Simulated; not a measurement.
Input file for the program: R-r2SCAN/def2-TZVPPD on CH4O (SMILES CO) with ghost functions, monomers drawn apart or pushed together. Files ending in .json are basis or fitting sets from the Basis Set Exchange.

Input:
```yaml
crystal:
  periodic: [false, false, false]
  atoms:
    - {symbol: C, position_ang: [0.38733270, -0.58090090, 0.42494774]}
    - {symbol: O, position_ang: [0.26263912, 0.75478116, 0.90939438]}
    - {symbol: H, position_ang: [-0.26976574, -0.76405044, -0.43107691]}
    - {symbol: H, position_ang: [0.09220578, -1.23806904, 1.24027692]}
    - {symbol: H, position_ang: [1.41819412, -0.81699190, 0.14291592]}
    - {symbol: H, position_ang: [0.53956317, 1.36427123, 0.21838249]}
basis:
  gaussian:
    orbitals: def2-TZVPPD.json
    ghost_atoms:
      - {symbol: F, position_ang: [-0.02556175, -1.05946748, 3.64402593]}
      - {symbol: C, position_ang: [0.23528446, 0.25900129, 3.90627504]}
      - {symbol: F, position_ang: [1.37606706, 0.32484120, 4.65356950]}
      - {symbol: H, position_ang: [-0.58965920, 0.65775776, 4.49901170]}
      - {symbol: H, position_ang: [0.39348839, 0.77318891, 2.95956552]}
hamiltonian:
  xc: {name: r2SCAN}
scf: {lower_state_search: off}
```

The log:

```
WARN dft: RAYON_NUM_THREADS=2 ignored (pool sized by the plan → 2); use --threads N
Functional definition: r2SCAN
these checks for a lower state are left out or cut short: stability, starts, cluster_reference, orbital_swaps, neighbouring_geometries, increment
integrals: 0.21 GiB planned
1238 factors; their error is unknown
mean field: 1.64 GiB planned
mean field evaluation 1: about -3142.7740 eV, gradient 5.5e1 eV
mean field evaluation 2: about -3133.5948 eV, gradient 8.8e1 eV
mean field evaluation 4: about -3148.5386 eV, gradient 4.4e0 eV
mean field evaluation 8: about -3148.5787 eV, gradient 2.6e-2 eV
mean field evaluation 16: about -3148.5577 eV, gradient 1.3e-5 eV
mean field -3148.55772857 eV, -115.7073623558 hartree, gradient 3.7e-6 eV, S^2 0.000000; 0 other end points of the search recorded, 0 dependent functions left out
reference -3148.55774181 eV, -115.7073628423 hartree; 9, 9 occupied and 287, 287 virtual orbitals, 1238 factors
Total energy: -3148.55774181 eV, -115.7073628423 hartree
Checks for a lower state left out: stability, starts, cluster_reference, orbital_swaps, neighbouring_geometries, increment
```

The calculation finished and met its thresholds.

Cost: roughly 6 core-seconds.
